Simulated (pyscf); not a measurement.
Four-centre exchange: H₃C–Al [singlet] + H₂ → H₃C–Al [singlet] + H₂

Gas phase, singlet surface, charge 0. Bonds broken: C2–H6, H3–H7. Bonds formed: C2–H3, H6–H7. Structures and frequencies: ωB97X-D3(BJ)/def2-SVP in PySCF.

Transition state (Å):

```xyz
7

Al     1.1546    -1.8627    -0.5993
C      0.4123    -0.1151     0.0366
H     -0.8293     0.9128     0.5826
H      0.0267     0.5791    -0.7060
H      0.4162     0.0886     1.1047
H      0.5179     1.5298     0.4595
H     -0.4053     1.8089     0.7335
```

One imaginary mode, 2252i cm⁻¹; descent along it reached the two sides named.

| bond | change | reactant side (Å) | saddle | product side |
|---|---|---|---|---|
| C2–H6 | breaks | 1.112 | 1.702 | 4.1 |
| H3–H7 | breaks | 0.761 | 1.003 | 2.7 |
| C2–H3 | forms | 4.1 | 1.702 | 1.112 |
| H6–H7 | forms | 2.7 | 1.003 | 0.761 |

Electronic energies relative to the separated reactants (kcal/mol):

```csv
level,barrier,reaction energy,reverse barrier
ωB97X-D3(BJ)/def2-TZVP,118.5,0.0,118.5
PBE/def2-TZVP,104.4,0.0,104.4
r²SCAN/def2-TZVP,110.7,0.0,110.7
B3LYP-D3(BJ)/def2-TZVP,112.3,0.0,112.3
PBE0-D3(BJ)/def2-TZVP,111.1,0.0,111.1
M06-2X/def2-TZVP,118.4,0.0,118.4
ωB97M-D3(BJ)/def2-TZVP,114.3,0.0,114.3
HF/def2-TZVP,142.0,0.0,142.0
```

With ωB97M-D3(BJ)/def2-TZVP energies and thermal terms (ideal gas, 1 atm, RRHO with modes under 100 cm⁻¹ raised to 100, one conformer, R ln 2 for chiral ones without a mode under 150 cm⁻¹), in kcal/mol:

| T (K) | ΔH‡ | ΔG‡ | ΔH | ΔG |
|---|---|---|---|---|
| 298 | 112.8 | 120.7 | 0.0 | 0.0 |
| 600 | 112.1 | 129.2 | 0.0 | 0.0 |
| 900 | 112.2 | 137.7 | 0.0 | 0.0 |
| 1200 | 112.6 | 146.1 | 0.0 | 0.0 |

The same reactants have a lower exit, to AlH [singlet] + CH₄ (barrier +23.7 kcal/mol at ωB97M-D3(BJ)/def2-TZVP, against +114.3 kcal/mol here). One saddle was located; it need not be the lowest between these sides.
